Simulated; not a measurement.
Program: an electronic-structure code.

input.yaml

```yaml
crystal:
  periodic: [false, false, false]
  atoms:
    - { symbol: "N", position_ang: [-1.028303, -0.110644, -1.110361] }
    - { symbol: P, position_ang: [0.649009, -0.196594, -0.591879] }
    - { symbol: "N", position_ang: [0.259063, -1.312251, 0.740055] }
    - { symbol: "N", position_ang: [0.840169, 1.163562, 0.505181] }
    - { symbol: H, position_ang: [-1.154531, 0.594795, -1.861422] }
    - { symbol: H, position_ang: [-1.659335, 0.173847, -0.33395] }
    - { symbol: H, position_ang: [1.145345, -1.479469, 1.266097] }
    - { symbol: H, position_ang: [0.051861, -2.240691, 0.309598] }
    - { symbol: H, position_ang: [-0.004384, 1.306433, 1.095365] }
    - { symbol: H, position_ang: [-0.878303, -0.010644, -1.110361] }
basis:
  gaussian: { orbitals: STO-3G }
hamiltonian:
  xc: { name: BHLYP }
  dispersion: d4
neb:
  order_check: false
  images: 7
  f_tol: 0.05
  max_iterations: 8
  spring: 20.0
  final_atoms:
    - { symbol: "N", position_ang: [-1.17747054, 0.41552385, -0.85259222] }
    - { symbol: P, position_ang: [0.5127164, -0.08958463, -0.69531497] }
    - { symbol: "N", position_ang: [0.19520451, -1.46933974, 0.36855529] }
    - { symbol: "N", position_ang: [0.92576486, 1.05037878, 0.5960368] }
    - { symbol: H, position_ang: [-1.75465945, -0.21408594, -0.25382729] }
    - { symbol: H, position_ang: [-1.50217125, 0.21051542, -1.82039411] }
    - { symbol: H, position_ang: [0.30165878, -1.14227773, 1.35336904] }
    - { symbol: H, position_ang: [0.95804709, -2.16822404, 0.25123934] }
    - { symbol: H, position_ang: [0.06028711, 1.57756781, 0.84346284] }
    - { symbol: H, position_ang: [1.56362249, 1.77842623, 0.21236628] }
  initial_path: idpp
```

Run as:

```bash
$ dft run input.yaml --threads 1 --pin off --max-ram 2048MiB --backend cpu --events-out ev --progress --plain --runs-dir out
```

Problem. Is this a sound run?

Solution. The last atom was typed 0.18 Å from the first. The program accepted the input, but its numbers aren't properties of this system. The run was cut off at its time limit.

```
WARN: NEB end point (image 0): max|allowed force component| = 1.972e3 eV/Å (the criterion of neb.relax_end_points is 1.000e-2). That is over neb.f_tol: it is no minimum, so the barrier can be far off. Relax it first
NEB end point (image 8): max|allowed force component| = 7.263e-3 eV/Å (the criterion of neb.relax_end_points is 1.000e-2)
NEB iter   1: max|band force component| = 7.342e1 eV/Å  barrier→ = 0.0000 eV  barrier← = 276.4025 eV  Δτ_max = 0.2000 Å  (213 SCF iters)
NEB iter   2: max|band force component| = 7.764e0 eV/Å  barrier→ = 0.0000 eV  barrier← = 276.4025 eV  Δτ_max = 0.2000 Å  (208 SCF iters)
NEB iter   3: max|band force component| = 1.352e1 eV/Å  barrier→ = 0.0000 eV  barrier← = 276.4025 eV  Δτ_max = 0.0989 Å  (201 SCF iters)
NEB iter   4: max|band force component| = 2.699e0 eV/Å  barrier→ = 0.0000 eV  barrier← = 276.4025 eV  Δτ_max = 0.1982 Å  (192 SCF iters)
NEB iter   5: max|band force component| = 4.438e0 eV/Å  barrier→ = 0.0000 eV  barrier← = 276.4025 eV  Δτ_max = 0.1003 Å  (192 SCF iters)
NEB iter   6: max|band force component| = 3.423e0 eV/Å  barrier→ = 0.0000 eV  barrier← = 276.4025 eV  Δτ_max = 0.1999 Å  (187 SCF iters)
NEB iter   7: max|band force component| = 4.884e0 eV/Å  barrier→ = 0.0000 eV  barrier← = 276.4025 eV  Δτ_max = 0.0998 Å  (189 SCF iters)
NEB iter   8: max|band force component| = 2.590e0 eV/Å  barrier→ = 0.0000 eV  barrier← = 276.4025 eV  Δτ_max = 0.2000 Å  (183 SCF iters)
Error: SIGTERM received: run cancelled behind 489 evaluations of the mean field
```

Time and hardware: the BHLYP-D4/STO-3G path search behind this (10 atoms in its input) was stopped at its time limit after 91 s of wall time on one thread of Arm Neoverse V1, with a peak memory of 0.092 GiB. The host was shared with other jobs. The program was a development build.
